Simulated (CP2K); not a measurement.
# C4H8 (1-butene) at wB97X/6-31G(d) (spherical functions)

Aim: the energy change on altering one bond length of C4H8 (1-butene) at wB97X/6-31G* (spherical functions), from 2 runs. 

Program for the calculation: CP2K 2026.2.

### 1 Starting point

C4H8 has 12 atoms, charge 0, and is taken as a singlet. As SMILES, `C=CCC`. Geometry: relaxed at PBE0-D4/def2-TZVP. This is one conformer, not always the lowest.

Bond lengths: C1–C2 1.325 Å, C2–C3 1.492 Å, C3–C4 1.525 Å, C1–H5 1.086 Å, C1–H6 1.084 Å, C2–H7 1.090 Å, C3–H8 1.094 Å, C3–H9 1.097 Å, C4–H10 1.093 Å, C4–H11 1.092 Å, C4–H12 1.092 Å. Some angles: C1–C2–C3 125.3°, C2–C3–C4 112.5°, C1–C2–H7 118.9°, C3–C2–H7 115.8°, C2–C1–H5 121.3°, C2–C1–H6 121.7°, C2–C3–H8 109.5°, C2–C3–H9 109.0°, C4–C3–H8 110.2°, C4–C3–H9 108.9°.

### 2 The energy at wB97X/6-31G(d) (spherical functions)

molecule.xyz

```xyz
12

C     -0.102800     1.905000     0.560800
C      0.327700     0.889700    -0.174300
C     -0.446000    -0.352500    -0.465500
C      0.258200    -1.608200     0.036200
H     -1.092900     1.899200     1.007100
H      0.512900     2.778300     0.742300
H      1.330000     0.935100    -0.599700
H     -1.442300    -0.274800    -0.019600
H     -0.593000    -0.436900    -1.549400
H      1.253200    -1.704600    -0.406500
H      0.380200    -1.579000     1.121300
H     -0.308300    -2.506700    -0.218800
```

mol.inp

```
&FORCE_EVAL
  METHOD Quickstep
  &DFT
    BASIS_SET_FILE_NAME ./6_31gs.basis
    POTENTIAL_FILE_NAME POTENTIAL
    # Quickstep
    &QS
      METHOD GAPW
      EPS_DEFAULT 1.0E-10
    &END QS
    # plane-wave cutoff in Ry
    &MGRID
      CUTOFF 280
      REL_CUTOFF 50
      NGRIDS 4
    &END MGRID
    # no periodic images
    &POISSON
      PERIODIC NONE
      POISSON_SOLVER MULTIPOLE
    &END POISSON
    # self-consistent field
    &SCF
      SCF_GUESS ATOMIC
      EPS_SCF 1.0E-06
      MAX_SCF 50
      &OT
        MINIMIZER DIIS
        PRECONDITIONER FULL_SINGLE_INVERSE
      &END OT
      &OUTER_SCF
        EPS_SCF 1.0E-06
        MAX_SCF 10
      &END OUTER_SCF
    &END SCF
    # exchange and correlation
    &XC
      &XC_FUNCTIONAL
        &HYB_GGA_XC_WB97X
        &END HYB_GGA_XC_WB97X
      &END XC_FUNCTIONAL
      &HF
        FRACTION 1.0
        &SCREENING
          EPS_SCHWARZ 1.0E-10
        &END SCREENING
        &INTERACTION_POTENTIAL
          POTENTIAL_TYPE MIX_CL
          SCALE_COULOMB 0.157706
          SCALE_LONGRANGE 0.842294
          OMEGA 0.3
        &END INTERACTION_POTENTIAL
        &MEMORY
          MAX_MEMORY 1050
        &END MEMORY
      &END HF
    &END XC
    # extra output
    &PRINT
      &MOMENTS
        PERIODIC F
        REFERENCE COM
        MAX_MOMENT 1
      &END MOMENTS
      &MO_CUBES
        NLUMO 5
        NHOMO -1
        WRITE_CUBE F
      &END MO_CUBES
      &LOWDIN ON
      &END LOWDIN
      &HIRSHFELD OFF
      &END HIRSHFELD
      &MO_MOLDEN ON
        NDIGITS 8
        NLUMO 5
      &END MO_MOLDEN
    &END PRINT
  &END DFT
  # atoms, cell and kinds
  &SUBSYS
    &CELL
      ABC 9.8 12.3 9.7
      PERIODIC NONE
    &END CELL
    &TOPOLOGY
      COORD_FILE_NAME molecule.xyz
      COORD_FILE_FORMAT XYZ
      &CENTER_COORDINATES
      &END CENTER_COORDINATES
    &END TOPOLOGY
    &KIND C
      BASIS_SET 6-31Gs
      POTENTIAL ALL
      LEBEDEV_GRID 194
      RADIAL_GRID 100
    &END KIND
    &KIND H
      BASIS_SET 6-31Gs
      POTENTIAL ALL
      LEBEDEV_GRID 194
      RADIAL_GRID 100
    &END KIND
  &END SUBSYS
&END FORCE_EVAL
&GLOBAL
  PROJECT_NAME mol
  RUN_TYPE ENERGY
  PRINT_LEVEL MEDIUM
&END GLOBAL
```

Run with:

```
$ OMP_NUM_THREADS=1 cp2k.psmp -i mol.inp -o mol.out
```

Output:

```text
CP2K| version string:                                       CP2K version 2026.2
[...]
 GLOBAL| Method name                                                        CP2K
[...]
 GLOBAL| Run type                                                         ENERGY
[...]
 DFT| Spin restricted Kohn-Sham (RKS) calculation                            RKS
 DFT| Multiplicity                                                             1
[...]
 DFT| Charge                                                                   0
[...]
 FUNCTIONAL| HYB_GGA_XC_WB97X:
[...]
 QS| Method:                                                                GAPW
[...]
 QS| Density cutoff [a.u.]:                                                140.0
[...]
 QS| Relative density cutoff [a.u.]:                                        25.0
[...]
                             - Atoms:                                         12
[...]
                             - Spherical basis functions:                     72
[...]
 Number of electrons:                                                         32
[...]
     1 OT DIIS     0.80E-01    5.5     0.45518413      -148.7114872726 -1.49E+02
[...]
    13 OT DIIS     0.80E-01    2.3     0.00000083      -157.1660364582 -2.64E-11
  *** SCF run converged in    13 steps ***
[...]
  Overlap energy of the core charge distribution:               0.00001257617650
  Self energy of the core charge distribution:               -127.73477814715999
  Core Hamiltonian energy:                                    -25.17371675028735
  Hartree energy:                                              51.84131462243763
  Exchange-correlation energy:                                 -5.80203303285711
  Hartree-Fock Exchange energy:                                -7.90533488867984
[...]
                     Mulliken Population Analysis
 #  Atom  Element  Kind  Atomic population                           Net charge
       1     C        1          6.373605                             -0.373605
       2     C        1          6.067740                             -0.067740
       3     C        1          6.328455                             -0.328455
       4     C        1          6.478268                             -0.478268
       5     H        2          0.849577                              0.150423
       6     H        2          0.843374                              0.156626
       7     H        2          0.855188                              0.144812
       8     H        2          0.845368                              0.154632
       9     H        2          0.839988                              0.160012
      10     H        2          0.843960                              0.156040
      11     H        2          0.835091                              0.164909
      12     H        2          0.839387                              0.160613
[...]
  Dipole moment [Debye]
    X=  0.1349702E-01 Y= -0.2961026E+00 Z= -0.1430705E+00  Total=      0.3291323
[...]
 HOMO - LUMO gap [eV] :   12.768272
 ENERGY| Total FORCE_EVAL ( QS ) energy [hartree]           -157.166036458227637
[...]
```

Wall time 2.8 min (1 thread of AMD EPYC 7R43 (Zen 3), shared host); peak memory 0.66 GiB.

### 3 The distorted shape, same level

qs.inp

```
&GLOBAL
    PROJECT_NAME qs
    RUN_TYPE ENERGY
    PRINT_LEVEL MEDIUM
&END

&FORCE_EVAL
    METHOD QUICKSTEP
    &DFT
        BASIS_SET_FILE_NAME ./6_31gs.basis
        POTENTIAL_FILE_NAME POTENTIAL
        CHARGE 0
        MULTIPLICITY 1
        &QS
            METHOD GAPW
            EPS_DEFAULT 1.0E-10
        &END
        &MGRID
            CUTOFF 280
            REL_CUTOFF 50
            NGRIDS 4
        &END
        &POISSON
            PERIODIC NONE
            POISSON_SOLVER MULTIPOLE
        &END
        &SCF
            SCF_GUESS ATOMIC
            EPS_SCF 1.0E-07
            MAX_SCF 100
            ADDED_MOS 10
            &DIAGONALIZATION
                ALGORITHM STANDARD
            &END
            &MIXING
                METHOD DIRECT_P_MIXING
                ALPHA 0.4
            &END
        &END
        &XC
            &XC_FUNCTIONAL
                &HYB_GGA_XC_WB97X
                &END
            &END
            &HF
                FRACTION 1.0
                &SCREENING
                    EPS_SCHWARZ 1.0E-10
                    SCREEN_ON_INITIAL_P F
                &END
                &INTERACTION_POTENTIAL
                    POTENTIAL_TYPE MIX_CL
                    SCALE_COULOMB 0.157706
                    SCALE_LONGRANGE 0.842294
                    OMEGA 0.3
                &END
                &MEMORY
                    MAX_MEMORY 1050
                &END
            &END
        &END
        &PRINT
            &MOMENTS
                PERIODIC F
                REFERENCE COM
                MAX_MOMENT 1
            &END
            &MO ON
                ENERGIES T
                OCCUPATION_NUMBERS T
                NDIGITS 6
                &EACH
                    QS_SCF 0
                &END
                ADD_LAST NUMERIC
            &END
            &LOWDIN ON
            &END
            &HIRSHFELD OFF
            &END
        &END
    &END
    &SUBSYS
        &CELL
            ABC [angstrom] 10.1 12.3 9.7
            PERIODIC NONE
        &END
        &COORD
            C      5.152804     7.919200     5.624850
            C      5.583303     6.903900     4.889750
            C      4.809604     5.661700     4.598550
            C      5.513804     4.406000     5.100250
            H      4.162704     7.913400     6.071150
            H      5.768504     8.792500     5.806350
            H      6.585603     6.949300     4.464350
            H      3.514396     5.762711     5.178228
            H      4.662603     5.577300     3.514650
            H      6.508803     4.309600     4.657550
            H      5.635804     4.435200     6.185350
            H      4.947303     3.507500     4.845250
        &END
        &KIND C
            BASIS_SET 6-31Gs
            POTENTIAL ALL
            LEBEDEV_GRID 194
            RADIAL_GRID 100
        &END
        &KIND H
            BASIS_SET 6-31Gs
            POTENTIAL ALL
            LEBEDEV_GRID 194
            RADIAL_GRID 100
        &END
    &END
&END
```

Run with:

```
$ OMP_NUM_THREADS=1 cp2k.psmp qs.inp > qs.out
```

Output (excerpt; [...] marks lines left out):

```text
CP2K| version string:                                       CP2K version 2026.2
[...]
 GLOBAL| Method name                                                        CP2K
[...]
 GLOBAL| Run type                                                         ENERGY
[...]
 DFT| Spin restricted Kohn-Sham (RKS) calculation                            RKS
 DFT| Multiplicity                                                             1
[...]
 DFT| Charge                                                                   0
[...]
 FUNCTIONAL| HYB_GGA_XC_WB97X:
[...]
 QS| Method:                                                                GAPW
[...]
 QS| Density cutoff [a.u.]:                                                140.0
[...]
 QS| Relative density cutoff [a.u.]:                                        25.0
[...]
                             - Atoms:                                         12
[...]
                             - Spherical basis functions:                     72
[...]
 Number of electrons:                                                         32
[...]
     1 P_Mix/Diag. 0.40E+00    6.0     0.50741632      -158.0553446601 -1.58E+02
[...]
    15 DIIS/Diag.  0.84E-07    3.4     0.00000005      -157.1294077682 -1.71E-13
  *** SCF run converged in    15 steps ***
[...]
  Overlap energy of the core charge distribution:               0.00001179097966
  Self energy of the core charge distribution:               -127.73477814715999
  Core Hamiltonian energy:                                    -25.41333767396959
  Hartree energy:                                              52.04866055386906
  Exchange-correlation energy:                                 -5.73218519030446
  Hartree-Fock Exchange energy:                                -7.88041373657336
[...]
                     Mulliken Population Analysis
 #  Atom  Element  Kind  Atomic population                           Net charge
       1     C        1          6.364666                             -0.364666
       2     C        1          6.064814                             -0.064814
       3     C        1          6.282300                             -0.282300
       4     C        1          6.473825                             -0.473825
[...]
  Dipole moment [Debye]
    X=  0.3732658E+00 Y= -0.2990233E+00 Z= -0.2245616E+00  Total=      0.5283655
 ENERGY| Total FORCE_EVAL ( QS ) energy [hartree]           -157.129407768235154
[...]
```

Run time: 47 s. Hardware: 1 thread of AMD EPYC 7R43 (Zen 3), shared host; peak memory 0.69 GiB.

### 4 Outcome

Level: wB97X/6-31G* (spherical functions).

| quantity | value |
| --- | --- |
| first shape: total energy | -157.16604 Eh |
| first shape: dipole moment | 0.33 D |
| first shape: HOMO energy | -9.51 eV |
| first shape: LUMO energy | 3.26 eV |
| first shape: HOMO–LUMO gap | 12.77 eV |
| distorted shape: total energy | -157.12941 Eh |
| distorted shape: dipole moment | 0.53 D |
| distorted shape: HOMO energy | -9.56 eV |
| distorted shape: LUMO energy | 3.20 eV |
| distorted shape: HOMO–LUMO gap | 12.77 eV |
| energy change with the C3–H8 bond stretched from 1.094 to 1.423 Å | 0.997 eV |

**Reading.** With the C3–H8 bond stretched from 1.094 to 1.423 Å the energy rises by 1.00 eV (96.2 kJ/mol). The first shape isn't relaxed at this level, so the change isn't measured from a minimum.
